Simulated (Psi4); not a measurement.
**HO2 (hydroperoxy) at UPBE/cc-pVTZ (sweep point 3)**

Aim: the vertical ionisation energy of HO2 (hydroperoxy) at UPBE/cc-pVTZ (sweep point 3), from 2 runs. 

The calculation is run with Psi4 1.11.

2 further runs of the same task are left out: 2 that didn't finish.

**1. Starting point**

The species is HO2 (3 atoms), meant as a doublet with charge 0. As SMILES, `[O]O`. Geometry: relaxed at PBE0-D4/def2-TZVP.

Bond lengths: O1–O2 1.309 Å, O2–H3 0.975 Å. Angles: O1–O2–H3 105.8°.

**2. The energy at UPBE/cc-pVTZ (sweep point 3)**

File job.py:

```python
import psi4

psi4.set_memory(1600000000)
psi4.set_num_threads(1)
psi4.core.set_output_file('output.dat', False)

geom = psi4.geometry("""
0 2
O     -0.355150     0.941950    -0.088650
O     -0.244540    -0.359400    -0.172440
H      0.599690    -0.582550     0.261090
units angstrom
symmetry c1
""")

psi4.set_options({
    'basis': 'cc-pVTZ',
    'reference': 'uks',
    'puream': True,
    'scf_type': 'pk',
    'dft_radial_points': 99,
    'dft_spherical_points': 590,
    'maxiter': 100,
})

E, wfn = psi4.energy('pbe', molecule=geom, return_wfn=True)
print(f'total energy {E:.8f} hartree = {E * 27.211386:.5f} eV')
```

The run is started by

```
python job.py
```

output.dat (excerpt; [...] marks lines left out):

```text
[...]
  Running in c1 symmetry.
[...]
  Nuclear repulsion =   32.530556905833272
[...]
  Multiplicity = 2
[...]
  Nalpha       = 9
  Nbeta        = 8
[...]
    Number of basis functions: 74
[...]
   @UKS iter   1:  -150.75321989193884   -2.39027e-01   5.88563e-03 ADIIS/DIIS
[...]
   @UKS iter   9:  -150.81949318194194   -3.09521e-09   1.36783e-07 DIIS
[...]
   @S^2 Observed:                7.518791478E-01
[...]
    Orbital Energies [Eh]
    ---------------------
    Alpha Occupied:
       1A    -18.877262     2A    -18.820247     3A     -1.115354
       4A     -0.787430     5A     -0.509953     6A     -0.434504
       7A     -0.429290     8A     -0.237607     9A     -0.231944
    Alpha Virtual:
      10A     -0.008773    11A      0.070126    12A      0.321143
      13A      0.454503    14A      0.469981    15A      0.475876
      16A      0.530345    17A      0.584722    18A      0.594051
      19A      0.653853    20A      0.727903    21A      0.848660
      22A      1.045412    23A      1.191218    24A      1.253289
      25A      1.351721    26A      1.425493    27A      1.452969
[...]
  @UKS Final Energy:  -150.81949318194194
   => Energetics <=
    Nuclear Repulsion Energy =             32.5305569058332722
    One-Electron Energy =                -271.8773185498105818
    Two-Electron Energy =                 105.8124863648849470
    DFT Exchange-Correlation Energy =     -17.2852179028495954
    Empirical Dispersion Energy =           0.0000000000000000
    VV10 Nonlocal Energy =                  0.0000000000000000
    Total Energy =                       -150.8194931819419367
[...]
 Multipole Moments:
 ------------------------------------------------------------------------------------
     Multipole            Electronic (a.u.)      Nuclear  (a.u.)        Total (a.u.)
 ------------------------------------------------------------------------------------
 L = 1.  Multiply by 2.5417464519 to convert [e a0] to [Debye]
 Dipole X            :         -0.2102713            0.8880226            0.6777513
 Dipole Y            :          0.2271503           -0.7976444           -0.5704941
 Dipole Z            :         -0.0000000           -0.0000000           -0.0000000
 Magnitude           :                                                    0.8858952
[...]
```

On the terminal:

```text
total energy -150.81949318 hartree = -4104.00745 eV
```

It took 9.9 s on 1 thread of Intel Xeon at 2.70GHz, shared host; peak memory 0.63 GiB.

**3. The singlet cation, same level**

File job.py:

```python
import psi4

psi4.set_memory(1600000000)
psi4.set_num_threads(1)
psi4.core.set_output_file('run.log', False)

mol = psi4.geometry("""
1 1
O     -0.355150     0.941950    -0.088650
O     -0.244540    -0.359400    -0.172440
H      0.599690    -0.582550     0.261090
symmetry c1
""")

psi4.set_options(dict(basis='cc-pVTZ', reference='rks', puream=True, scf_type='pk', dft_radial_points=99, dft_spherical_points=590))

E = psi4.energy("PBE", molecule=mol)
print(f'total energy {E:.8f} hartree = {E * 27.211386:.5f} eV')
for k, v in sorted(psi4.core.scalar_variables().items()):
    print(f'{k:45s} {v:18.10f}')
```

The run is started by

```
python job.py
```

run.log (excerpt; [...] marks lines left out):

```text
[...]
  Running in c1 symmetry.
[...]
  Nuclear repulsion =   32.530556905833272
[...]
  Multiplicity = 1
[...]
  Nalpha       = 8
  Nbeta        = 8
[...]
    Number of basis functions: 74
[...]
   @RKS iter   1:  -150.36518508292923    1.49008e-01   3.05363e-03 ADIIS/DIIS
[...]
   @RKS iter   9:  -150.38123533642761   -7.14120e-08   5.35134e-07 DIIS
[...]
    Orbital Energies [Eh]
    ---------------------
    Doubly Occupied:
       1A    -19.347442     2A    -19.312514     3A     -1.542607
       4A     -1.198578     5A     -0.917422     6A     -0.841207
       7A     -0.837557     8A     -0.641929
[...]
  @RKS Final Energy:  -150.38123533642761
   => Energetics <=
    Nuclear Repulsion Energy =             32.5305569058332722
    One-Electron Energy =                -264.5212949052497606
    Two-Electron Energy =                  98.4329369318228657
    DFT Exchange-Correlation Energy =     -16.8234342688339922
    Empirical Dispersion Energy =           0.0000000000000000
    VV10 Nonlocal Energy =                  0.0000000000000000
    Total Energy =                       -150.3812353364276078
[...]
 Multipole Moments:
 ------------------------------------------------------------------------------------
     Multipole            Electronic (a.u.)      Nuclear  (a.u.)        Total (a.u.)
 ------------------------------------------------------------------------------------
 L = 1.  Multiply by 2.5417464519 to convert [e a0] to [Debye]
 Dipole X            :         -0.0772066            0.8880226            0.8108160
 Dipole Y            :          0.2196114           -0.7976444           -0.5780331
 Dipole Z            :         -0.0000002           -0.0000000           -0.0000002
 Magnitude           :                                                    0.9957634
[...]
```

Standard output:

```text
total energy -150.38123534 hartree = -4092.08184 eV
CURRENT ENERGY                                   -150.3812353364
CURRENT REFERENCE ENERGY                         -150.3812353364
DD SOLVATION ENERGY                                 0.0000000000
DFT FUNCTIONAL TOTAL ENERGY                      -150.3812353364
DFT TOTAL ENERGY                                 -150.3812353364
DFT VV10 ENERGY                                     0.0000000000
DFT XC ENERGY                                     -16.8234342688
GRID ELECTRONS ALPHA                                7.9999999844
GRID ELECTRONS BETA                                 7.9999999844
GRID ELECTRONS TOTAL                               15.9999999688
NUCLEAR REPULSION ENERGY                           32.5305569058
ONE-ELECTRON ENERGY                              -264.5212949052
PCM POLARIZATION ENERGY                             0.0000000000
PE ENERGY                                           0.0000000000
SCF ITERATION ENERGY                             -150.3812353364
SCF ITERATIONS                                      9.0000000000
SCF TOTAL ENERGY                                 -150.3812353364
TWO-ELECTRON ENERGY                                98.4329369318
XC GRID RADIAL POINTS                              99.0000000000
XC GRID SPHERICAL POINTS                          590.0000000000
XC GRID TOTAL POINTS                           169948.0000000000
```

Wall time 9.6 s (1 thread of Intel Xeon at 2.70GHz, shared host); peak memory 0.62 GiB.

**4. What came out**

At UPBE/cc-pVTZ (sweep point 3):

| quantity | value |
| --- | --- |
| doublet HO2: total energy | -150.81949 Eh |
| doublet HO2: dipole moment | 2.25 D |
| doublet HO2: HOMO energy (highest over α and β) | -5.90 eV |
| doublet HO2: LUMO energy (lowest over α and β) | -4.38 eV |
| doublet HO2: ⟨S²⟩ | 0.752 |
| singlet cation: total energy | -150.38124 Eh |
| singlet cation: HOMO energy | -17.47 eV |
| singlet cation: LUMO energy | -17.43 eV |
| singlet cation: HOMO–LUMO gap | 0.03 eV |
| vertical ionisation energy (to the singlet cation) | 11.926 eV |

In words: Removing an electron at fixed nuclei costs 11.93 eV (1151 kJ/mol). Only the singlet of the ionised species was computed; a triplet could lie lower.
